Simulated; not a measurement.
Nudged elastic band run: ClHOSi

Input file:

```yaml
crystal:
  periodic: [false, false, false]
  atoms:
    - { symbol: O, position_ang: [-0.923844, 0.453714, -0.310514] }
    - { symbol: Si, position_ang: [-0.448936, -0.803517, 0.658528] }
    - { symbol: Cl, position_ang: [1.648539, -0.672059, 0.39937] }
    - { symbol: H, position_ang: [-0.220259, 0.961662, -0.767684] }
basis:
  gaussian: { orbitals: def2-SVP }
hamiltonian:
  xc: lda
neb:
  order_check: false
  images: 7
  f_tol: 0.03
  max_iterations: 60
  final_atoms:
    - { symbol: O, position_ang: [-0.26046763, 0.6335911, -0.50245394] }
    - { symbol: Si, position_ang: [-0.29479971, -0.66715959, 0.53811287] }
    - { symbol: Cl, position_ang: [1.75923272, -1.01031967, 0.6614155] }
    - { symbol: H, position_ang: [-1.14846538, 0.98368816, -0.71737443] }
  initial_path:
    images:
      - { positions_ang: [[-0.923844, 0.453714, -0.310514], [-0.448936, -0.803517, 0.658528], [1.648539, -0.672059, 0.39937], [-0.220259, 0.961662, -0.767684]] }
      - { positions_ang: [[-0.8565487, 0.50779131, -0.2404333], [-0.42248065, -0.81291191, 0.5965382], [1.65260658, -0.69968458, 0.45736209], [-0.31807722, 0.94460518, -0.83376699]] }
      - { positions_ang: [[-0.7892534, 0.56186862, -0.17035259], [-0.39602531, -0.82230682, 0.5345484], [1.65667415, -0.72731017, 0.51535418], [-0.41589545, 0.92754836, -0.89984998]] }
      - { positions_ang: [[-0.7219581, 0.61594593, -0.10027189], [-0.36956996, -0.83170172, 0.4725586], [1.66074173, -0.75493575, 0.57334626], [-0.51371367, 0.91049154, -0.96593298]] }
      - { positions_ang: [[-0.6546628, 0.67002324, -0.03019119], [-0.34311462, -0.84109663, 0.41056881], [1.66480931, -0.78256133, 0.63133835], [-0.6115319, 0.89343472, -1.03201597]] }
      - { positions_ang: [[-0.556114, 0.66091521, -0.14825688], [-0.33103589, -0.79761237, 0.44245482], [1.68841516, -0.83950092, 0.63885764], [-0.74576527, 0.91599808, -0.95335559]] }
      - { positions_ang: [[-0.45756521, 0.65180717, -0.26632257], [-0.31895717, -0.75412811, 0.47434084], [1.71202102, -0.8964405, 0.64637693], [-0.87999864, 0.93856144, -0.8746952]] }
      - { positions_ang: [[-0.35901642, 0.64269913, -0.38438825], [-0.30687844, -0.71064385, 0.50622686], [1.73562687, -0.95338009, 0.65389621], [-1.01423201, 0.9611248, -0.79603482]] }
      - { positions_ang: [[-0.26046763, 0.6335911, -0.50245394], [-0.29479971, -0.66715959, 0.53811287], [1.75923272, -1.01031967, 0.6614155], [-1.14846538, 0.98368816, -0.71737443]] }
```

Run as:

```bash
$ dft run input.yaml --threads 1 --pin off --max-ram 2048MiB --backend cpu --events-out ev --progress --plain --runs-dir out
```

Output, in part (warnings, iteration lines, the closing report on the highest movable image, with atoms numbered from 0):

```
NEB end point (image 0): max|allowed force component| = 5.974e-3 eV/Å (the criterion of neb.relax_end_points is 1.000e-2)
NEB end point (image 8): max|allowed force component| = 1.525e-3 eV/Å (the criterion of neb.relax_end_points is 1.000e-2)
NEB iter   1: max|band force component| = 1.285e1 eV/Å  barrier→ = 1.5685 eV  barrier← = 1.4821 eV  Δτ_max = 0.1325 Å  (224 SCF iters)
NEB iter   2: max|band force component| = 1.127e0 eV/Å  barrier→ = 0.3876 eV  barrier← = 0.3012 eV  Δτ_max = 0.0344 Å  (196 SCF iters)
NEB iter   3: max|band force component| = 5.352e-1 eV/Å  barrier→ = 0.3591 eV  barrier← = 0.2727 eV  Δτ_max = 0.0328 Å  (186 SCF iters)
NEB iter   4: max|band force component| = 5.186e-1 eV/Å  barrier→ = 0.3458 eV  barrier← = 0.2594 eV  Δτ_max = 0.0488 Å  (187 SCF iters)
NEB iter   5: max|band force component| = 7.607e-1 eV/Å  barrier→ = 0.3243 eV  barrier← = 0.2379 eV  Δτ_max = 0.0251 Å  (186 SCF iters)
NEB iter   6: max|band force component| = 4.753e-1 eV/Å  barrier→ = 0.3167 eV  barrier← = 0.2303 eV  CI = image 5  Δτ_max = 0.0506 Å  (191 SCF iters)
NEB iter   7: max|band force component| = 1.449e-1 eV/Å  barrier→ = 0.3224 eV  barrier← = 0.2360 eV  CI = image 5  Δτ_max = 0.0552 Å  (188 SCF iters)
NEB iter   8: max|band force component| = 8.840e-2 eV/Å  barrier→ = 0.3207 eV  barrier← = 0.2343 eV  CI = image 5  Δτ_max = 0.0126 Å  (187 SCF iters)
NEB iter   9: max|band force component| = 9.082e-2 eV/Å  barrier→ = 0.3187 eV  barrier← = 0.2323 eV  CI = image 5  Δτ_max = 0.0113 Å  (181 SCF iters)
NEB iter  10: max|band force component| = 9.304e-2 eV/Å  barrier→ = 0.3170 eV  barrier← = 0.2306 eV  CI = image 5  Δτ_max = 0.0127 Å  (178 SCF iters)
NEB iter  11: max|band force component| = 8.903e-2 eV/Å  barrier→ = 0.3151 eV  barrier← = 0.2287 eV  CI = image 5  Δτ_max = 0.0149 Å  (177 SCF iters)
NEB iter  12: max|band force component| = 6.612e-2 eV/Å  barrier→ = 0.3131 eV  barrier← = 0.2267 eV  CI = image 5  Δτ_max = 0.0152 Å  (178 SCF iters)
NEB iter  13: max|band force component| = 5.185e-2 eV/Å  barrier→ = 0.3113 eV  barrier← = 0.2249 eV  CI = image 5  Δτ_max = 0.0106 Å  (170 SCF iters)
NEB iter  14: max|band force component| = 5.110e-2 eV/Å  barrier→ = 0.3102 eV  barrier← = 0.2238 eV  CI = image 5  Δτ_max = 0.0209 Å  (177 SCF iters)
NEB iter  15: max|band force component| = 4.765e-2 eV/Å  barrier→ = 0.3082 eV  barrier← = 0.2218 eV  CI = image 5  Δτ_max = 0.0201 Å  (177 SCF iters)
NEB iter  16: max|band force component| = 4.079e-2 eV/Å  barrier→ = 0.3066 eV  barrier← = 0.2202 eV  CI = image 5  Δτ_max = 0.0200 Å  (178 SCF iters)
NEB iter  17: max|band force component| = 5.068e-2 eV/Å  barrier→ = 0.3053 eV  barrier← = 0.2189 eV  CI = image 5  Δτ_max = 0.0099 Å  (177 SCF iters)
NEB iter  18: max|band force component| = 3.410e-2 eV/Å  barrier→ = 0.3046 eV  barrier← = 0.2182 eV  CI = image 5  Δτ_max = 0.0198 Å  (170 SCF iters)
NEB iter  19: max|band force component| = 3.153e-2 eV/Å  barrier→ = 0.3036 eV  barrier← = 0.2172 eV  CI = image 5  Δτ_max = 0.0099 Å  (178 SCF iters)
NEB iter  20: max|band force component| = 2.815e-2 eV/Å  barrier→ = 0.3034 eV  barrier← = 0.2170 eV  CI = image 5  Δτ_max = 0.0070 Å  (174 SCF iters)
NEB iter  21: max|band force component| = 2.577e-2 eV/Å  barrier→ = 0.3030 eV  barrier← = 0.2166 eV  CI = image 5  Δτ_max = 0.0070 Å  (27 SCF iters)
NEB iter  22: max|band force component| = 3.156e-2 eV/Å  barrier→ = 0.3027 eV  barrier← = 0.2163 eV  CI = image 5  Δτ_max = 0.0099 Å  (26 SCF iters)
NEB iter  23: max|band force component| = 2.436e-2 eV/Å  barrier→ = 0.3023 eV  barrier← = 0.2159 eV  CI = image 5  Δτ_max = 0.0088 Å  (329 SCF iters)
NEB iter  24: max|band force component| = 4.031e-2 eV/Å  barrier→ = 0.3020 eV  barrier← = 0.2156 eV  CI = image 5  Δτ_max = 0.0099 Å  (26 SCF iters)
NEB iter  25: max|band force component| = 3.787e-2 eV/Å  barrier→ = 0.3016 eV  barrier← = 0.2152 eV  CI = image 5  Δτ_max = 0.0099 Å  (183 SCF iters)
NEB iter  26: max|band force component| = 3.776e-2 eV/Å  barrier→ = 0.3012 eV  barrier← = 0.2148 eV  CI = image 5  Δτ_max = 0.0199 Å  (170 SCF iters)
NEB iter  27: max|band force component| = 6.101e-2 eV/Å  barrier→ = 0.3010 eV  barrier← = 0.2146 eV  CI = image 5  Δτ_max = 0.0099 Å  (177 SCF iters)
NEB iter  28: max|band force component| = 2.524e-2 eV/Å  barrier→ = 0.3006 eV  barrier← = 0.2142 eV  CI = image 5  Δτ_max = 0.0064 Å  (170 SCF iters)
NEB iter  29: max|band force component| = 2.258e-2 eV/Å  barrier→ = 0.3005 eV  barrier← = 0.2141 eV  CI = image 5  Δτ_max = 0.0000 Å  (208 SCF iters)
Total energy: -22370.18052929 eV, -822.0889713984 hartree
Atom 0 at    -0.550595     0.492377    -0.345600 Å, force    -0.009350    -0.007825    -0.012311 eV/Å
Atom 1 at    -0.320828    -0.828446     0.573030 Å, force     0.010857     0.004920     0.002472 eV/Å
Atom 2 at     1.787676    -0.898525     0.706125 Å, force    -0.003416    -0.003216     0.002909 eV/Å
Atom 3 at    -0.860753     1.174395    -0.953856 Å, force     0.001908     0.006122     0.006929 eV/Å
Dipole moment:    -0.367628     0.335355    -0.300819 e Å
```

It converged. The band force fell under the threshold earlier too, but the program's further tests of the path sent the band on. A vibrational analysis at the climbing image gives one clearly imaginary mode, 542i cm⁻¹: a first-order saddle point.

Final band (atoms are numbered from 1 in the order of the input):

| image | path coordinate (Å) | energy (eV) | angle H4–O1–Si2 (°) |
| --- | --- | --- | --- |
| 0 | 0.00 | 0.00 | 117 |
| 1 | 0.20 | 0.02 | 127 |
| 2 | 0.39 | 0.07 | 138 |
| 3 | 0.59 | 0.15 | 152 |
| 4 | 0.78 | 0.25 | 169 |
| 5 | 0.97 | 0.30 | 167 |
| 6 | 1.17 | 0.25 | 147 |
| 7 | 1.36 | 0.14 | 129 |
| 8 | 1.55 | 0.09 | 113 |

Run time: 2.5 min on 1 thread of Intel(R) Xeon(R) Processor @ 2.70GHz, on a shared host, peak memory 0.11 GiB.
